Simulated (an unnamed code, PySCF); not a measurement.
Dimer: CH4O (SMILES CO) (first 6 atoms) with CH5N (SMILES CN); geometry from B3LYP-D3(BJ)/def2-TZVP, rigid monomers moved along the line of their centres of mass till H6···N8 is 1.71 Å.
(charge 0, multiplicity 1):
```xyz
13

C      0.73666     0.27661     0.26200
O      0.50166    -0.91356     0.98112
H     -0.19379     0.76658    -0.05503
H      1.30309     0.02065    -0.63455
H      1.32656     1.00479     0.83584
H      0.00762    -0.68724     1.79613
C      0.58820     0.03952     4.10239
N     -0.62423    -0.23861     3.32415
H      1.09458     0.90508     3.67486
H      1.26654    -0.80911     4.01709
H      0.40687     0.23588     5.16495
H     -1.26565     0.54484     3.35647
H     -1.11721    -1.04199     3.69612
```

Counterpoise-corrected where a basis set is named; no monomer relaxation.

Correlated levels freeze the cores.

The values were computed with the unnamed code; PySCF for the dispersion terms. Each number belongs to the level named beside it.

PBE/def2-TZVPPD gives -285.1 meV for the interaction energy.

### Question
How do the other levels lie against it? Give each less PBE: PBE-D3(BJ)/def2-TZVPPD, r2SCAN/def2-TZVPPD, B3LYP/def2-TZVPPD, wB97M-V/def2-TZVPPD, MP2/aug-cc-pVDZ, CCSD(T)/aug-cc-pVDZ.

### Answer
PBE-D3(BJ)/def2-TZVPPD -61.3; r2SCAN/def2-TZVPPD -27.0; B3LYP/def2-TZVPPD 63.0; wB97M-V/def2-TZVPPD -2.3; MP2/aug-cc-pVDZ 32.4; CCSD(T)/aug-cc-pVDZ 51.5 meV. 3 of 6 lie above PBE; the widest gap is to B3LYP/def2-TZVPPD.
